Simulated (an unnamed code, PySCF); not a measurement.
Lewis adducts of In(F)3. Isolated molecules, 0 K electronic values unless said otherwise. One relaxed conformer stands for each flexible species; it need not be the lowest. Strings in code marks are SMILES.

Quantity: electronic binding energy of the ligand (relaxed singlet parts, no counterpoise or zero-point term), in eV.

Level 1: frozen-core CCSD(T)/def2-TZVPP // PBE0-D4/def2-SVP (unnamed code)
Level 2: B3LYP-D3(BJ)/def2-TZVP // PBE0-D4/def2-SVP (PySCF)
Level 3: PBE-D3(BJ)/def2-TZVP // PBE0-D4/def2-SVP (PySCF)
Level 4: frozen-core MP2/def2-TZVPP // PBE0-D4/def2-SVP (unnamed code)

| species | level 1 | level 2 | level 3 | level 4 |
|---|---|---|---|---|
| NH3: [In(F)3(NH3)] | 1.56 | 1.53 | 1.45 | 1.59 |
| CH3CN: [In(F)3(CH3CN)] | 1.16 | 1.11 | 1.01 | 1.19 |
| H2O: [In(F)3(H2O)] | 1.07 | 1.04 | 1.00 | 1.08 |
| CH3OH: [In(F)3(CH3OH)] | 1.21 | 1.16 | 1.08 | 1.22 |
| O(CH3)2: [In(F)3(O(CH3)2)] | 1.28 | 1.22 | 1.07 | 1.30 |
